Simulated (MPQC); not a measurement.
**B2H2O (SMILES B1BO1) at BPW91/STO-3G(d)**

Aim: the vertical singlet–triplet gap of B2H2O at BPW91/STO-3G*, from 2 runs. 

The calculation is run with MPQC 2.3.1.

12 further runs of the same task are left out: 5 that didn't finish, 7 set aside as unsound or not needed.

### Step 1. The system as given

The species is B2H2O (5 atoms), meant as a singlet with charge 0. As SMILES, `B1BO1`. Geometry: relaxed at GFN2-xTB.

Bond lengths: B1–B2 1.534 Å, B1–O3 1.374 Å, B2–O3 1.375 Å, B1–H4 1.158 Å, B2–H5 1.158 Å. Angles: B1–B2–O3 56.1°, B2–B1–O3 56.1°, B1–O3–B2 67.8°, B1–B2–H5 176.0°, O3–B2–H5 127.9°, B2–B1–H4 175.9°, O3–B1–H4 128.0°.

### Step 2. A single-point energy at BPW91/STO-3G(d)

run.in

```
% B2H2O KS
checkpoint: no
memory: 1000000000
optimize: no
method: KS (xc = BPW91 grid = medium)
basis: STO-3G*
symmetry: c1
molecule: (bohr)
  B   -1.30886211  -0.26849229  -0.67160866
  B    1.15360221   0.89761991   0.31700156
  O    0.37507284  -1.52085159   0.85767110
  H   -3.19649064  -1.01363020  -1.48936875
  H    2.97665880   1.90535416   0.98630476
```

Started as:

```
$ mpqc -o run.out run.in
```

Log:

```text
MPQC: Massively Parallel Quantum Chemistry
[...]
      CLSCF::init: total charge = 0
[...]
      nbasis = 17
[...]
      iter     1 energy = -123.3466898558 delta = 4.07049e-01
[...]
  Integrated electron density error = 0.000118347674
  iter     1 energy = -124.4416004365 delta = 4.29079e-01
  Integrated electron density error = -0.000225595315
  iter     2 energy = -124.4195030899 delta = 3.47161e-02
[...]
  Integrated electron density error = 0.000004449155
  iter     6 energy = -124.4495114169 delta = 1.11991e-04
  Integrated electron density error = 0.000004450332
  iter     7 energy = -124.4495114058 delta = 1.52598e-05
  Integrated electron density error = 0.000004450199
  iter     8 energy = -124.4495114063 delta = 3.90878e-06
  Integrated electron density error = 0.000004450285
  iter     9 energy = -124.4495114063 delta = 1.21336e-06
[...]
  LUMO is    11   A =   0.004120
  total scf energy = -124.4495114063
Value of the MolecularEnergy: -124.4495114063
[...]
        symmetry = c1
[...]
```

Wall time 2.3 s (1 thread of Intel Xeon at 2.50GHz (Skylake/Cascade Lake), shared host); peak memory 0.2 GiB.

### Step 3. The triplet, same level

job.in

```
% UKS/STO-3G*
multiplicity: 3
symmetry: c1
charge: 0
molecule: (bohr)
  B     -1.30886211    -0.26849229    -0.67160866
  B      1.15360221     0.89761991     0.31700156
  O      0.37507284    -1.52085159     0.85767110
  H     -3.19649064    -1.01363020    -1.48936875
  H      2.97665880     1.90535416     0.98630476
checkpoint: no
method: UKS (xc = BPW91 grid = medium)
memory: 1000000000
basis: STO-3G*
```

Started as:

```
$ mpqc job.in > job.out
```

Log:

```text
MPQC: Massively Parallel Quantum Chemistry
[...]
      USCF::init: total charge = 0
[...]
      iter     1 energy = -122.8951090593 delta = 3.97754e-01
[...]
  Integrated electron density error = 0.000237475717
  iter     1 energy = -124.3035439254 delta = 4.26490e-01
  Integrated electron density error = 0.000124098078
  iter     2 energy = -124.3094026903 delta = 1.47648e-02
[...]
  Integrated electron density error = 0.000003576125
  iter    16 energy = -124.3128641781 delta = 2.32933e-05
  Integrated electron density error = 0.000003576154
  iter    17 energy = -124.3128641787 delta = 7.77930e-06
  Integrated electron density error = 0.000003576010
  iter    18 energy = -124.3128641773 delta = 3.75166e-06
  Integrated electron density error = 0.000003575996
  iter    19 energy = -124.3128641765 delta = 1.36471e-06
[...]
  <S^2>      = 2.001809
  total scf energy = -124.3128641765
Value of the MolecularEnergy: -124.3128641765
[...]
        symmetry = c1
[...]
        nbasis = 17
[...]
      nalpha = 11
      nbeta = 9
[...]
```

Run time: 5.7 s. Hardware: 1 thread of Intel Xeon at 2.50GHz (Skylake/Cascade Lake), shared host; peak memory 0.2 GiB.

### Step 4. Outcome

At BPW91/STO-3G*:

```
                                        quantity          value
                           singlet: total energy  -124.44951 Eh
                            singlet: HOMO energy       -4.10 eV
                            singlet: LUMO energy        0.11 eV
                          singlet: HOMO–LUMO gap        4.21 eV
                           triplet: total energy  -124.31286 Eh
                                   triplet: ⟨S²⟩          2.002
vertical energy of the triplet above the singlet       3.718 eV
```

In words: At this shape the triplet lies 3.72 eV (86 kcal/mol) above the singlet. In a minimal basis such a difference can be off by several eV, whatever the method.
